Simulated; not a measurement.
# MP2/cc-pVDZ run of C2H7B (SMILES BCC)

Aim: the energy change on altering one bond length of C2H7B at MP2/cc-pVDZ, from 2 runs. 

The calculation is run with an electronic-structure code.

47 further runs of the same task are left out: 47 set aside as unsound or not needed. Runs told in other sessions of the task aren't counted.

**1. The structure to begin with**

C2H7B: 10 atoms, total charge 0, spin state singlet. SMILES: `BCC`. The coordinates come from a PBE0-D4/def2-TZVP relaxation.

Bond lengths: B1–C2 1.551 Å, C2–C3 1.522 Å, B1–H4 1.200 Å, B1–H5 1.199 Å, C2–H6 1.102 Å, C2–H7 1.102 Å, C3–H8 1.093 Å, C3–H9 1.093 Å, C3–H10 1.093 Å. Some angles: B1–C2–C3 118.3°, B1–C2–H6 106.6°, B1–C2–H7 106.4°, C3–C2–H6 111.1°, C3–C2–H7 111.1°, C2–B1–H4 122.2°, C2–B1–H5 119.5°, C2–C3–H8 112.2°, C2–C3–H9 111.1°, C2–C3–H10 111.1°.

**2. The energy at MP2/cc-pVDZ**

File in.yaml:

```yaml
crystal:
  periodic: [false, false, false]
  atoms:
    - {symbol: B, position_ang: [-0.923200, 0.854800, -0.729500]}
    - {symbol: C, position_ang: [0.421700, 0.293700, -0.199000]}
    - {symbol: C, position_ang: [0.384700, -0.913600, 0.727600]}
    - {symbol: H, position_ang: [-1.979600, 0.366600, -0.436300]}
    - {symbol: H, position_ang: [-0.919600, 1.807100, -1.458300]}
    - {symbol: H, position_ang: [0.950700, 1.138100, 0.271400]}
    - {symbol: H, position_ang: [1.046800, 0.094100, -1.084500]}
    - {symbol: H, position_ang: [1.384300, -1.226700, 1.039300]}
    - {symbol: H, position_ang: [-0.190300, -0.697600, 1.631400]}
    - {symbol: H, position_ang: [-0.092300, -1.767800, 0.240900]}
basis:
  gaussian:
    orbitals: cc-pVDZ
total_charge: 0
correlation:
  method: mp2
  frozen_orbitals: {B: 1, C: 1, H: 0}
accuracy: high
```

Run with:

```
$ dft run in.yaml --threads 1 --pin off --max-ram 2610MiB --events-out events.jsonl --progress --plain --runs-dir runs
```

The log of the run:

```text
Warning: RAYON_NUM_THREADS=1 ignored (pool sized by the plan → 1); use --threads N
Functional definition: HF
  name "HF"
  exchange = exact_x
  correlation = 0
1881 factors; integrals over basis functions are off by at most 3.1e-9 eV
mean field evaluation 1: about -2841.1078 eV, gradient 2.5e1 eV
mean field evaluation 2: about -2841.1083 eV, gradient 2.5e1 eV
mean field evaluation 4: about -2843.0410 eV, gradient 2.7e0 eV
mean field evaluation 8: about -2843.0684 eV, gradient 3.9e-3 eV
mean field -2843.06843767 eV, -104.4808379834 hartree, gradient 9.2e-9 eV, S^2 0.000000; 0 other end points of the search recorded, 0 dependent functions left out
3 core orbitals not correlated: weight in the atoms' cores, before any rotation towards them, 1.000 or more for the frozen orbitals, at most 0.000 for the correlated occupied ones
reference -2843.06843767 eV, -104.4808379834 hartree; 9, 9 occupied and 65, 65 virtual orbitals, 1881 factors
second order -10.25226616 eV of doubles, -0.00000000 eV of singles
Total energy: -2853.32070383 eV, -104.8576018156 hartree
```

Run time: 1.8 s. Hardware: 1 thread of Arm Neoverse V1, shared host; peak memory 0.18 GiB.

**3. The distorted shape**

File job.yaml:

```yaml
crystal:
  periodic: [false, false, false]
  atoms:
    - {symbol: B, position_ang: [-1.016991, 0.884748, -0.596639]}
    - {symbol: C, position_ang: [0.327909, 0.323648, -0.066139]}
    - {symbol: C, position_ang: [0.290909, -0.883652, 0.860461]}
    - {symbol: H, position_ang: [-2.073391, 0.396548, -0.303439]}
    - {symbol: H, position_ang: [-1.013391, 1.837048, -1.325439]}
    - {symbol: H, position_ang: [0.856909, 1.168048, 0.404261]}
    - {symbol: H, position_ang: [1.046800, 0.094100, -1.084500]}
    - {symbol: H, position_ang: [1.290509, -1.196752, 1.172161]}
    - {symbol: H, position_ang: [-0.284091, -0.667652, 1.764261]}
    - {symbol: H, position_ang: [-0.186091, -1.737852, 0.373761]}
basis:
  gaussian:
    orbitals: cc-pVDZ
correlation:
  method: mp2
  frozen_orbitals: {B: 1, C: 1, H: 0}
accuracy: high
```

Run with:

```
$ dft run job.yaml --threads 1 --pin off --max-ram 2610MiB --events-out events.jsonl --progress --plain --runs-dir runs
```

The log of the run:

```text
Warning: RAYON_NUM_THREADS=1 ignored (pool sized by the plan → 1); use --threads N
Functional definition: HF
  name "HF"
  exchange = exact_x
  correlation = 0
1888 factors; integrals over basis functions are off by at most 3.3e-9 eV
mean field evaluation 1: about -2840.7701 eV, gradient 2.5e1 eV
mean field evaluation 2: about -2840.7706 eV, gradient 2.5e1 eV
mean field evaluation 4: about -2842.6930 eV, gradient 2.8e0 eV
mean field evaluation 8: about -2842.7227 eV, gradient 2.4e-2 eV
mean field -2842.72268390 eV, -104.4681317666 hartree, gradient 8.5e-9 eV, S^2 0.000000; 0 other end points of the search recorded, 0 dependent functions left out
3 core orbitals not correlated: weight in the atoms' cores, before any rotation towards them, 1.000 or more for the frozen orbitals, at most 0.000 for the correlated occupied ones
reference -2842.72268390 eV, -104.4681317666 hartree; 9, 9 occupied and 65, 65 virtual orbitals, 1888 factors
second order -10.30519463 eV of doubles, -0.00000000 eV of singles
Total energy: -2853.02787853 eV, -104.8468406843 hartree
```

Wall time 1.8 s (1 thread of Arm Neoverse V1, shared host); peak memory 0.17 GiB.

**4. Results**

Level: MP2/cc-pVDZ, 3 core orbitals frozen.

| quantity | value |
| --- | --- |
| first shape: total energy | -104.85760 Eh |
| first shape: correlation energy (3 core orbitals frozen) | -376.8 mEh |
| distorted shape: total energy | -104.84684 Eh |
| distorted shape: correlation energy (3 core orbitals frozen) | -378.7 mEh |
| energy change with the C2–H7 bond stretched from 1.102 to 1.267 Å | 0.293 eV |

What this shows: With the C2–H7 bond stretched from 1.102 to 1.267 Å the energy rises by 0.29 eV (6.8 kcal/mol). The first shape isn't relaxed at this level, so the change isn't measured from a minimum.
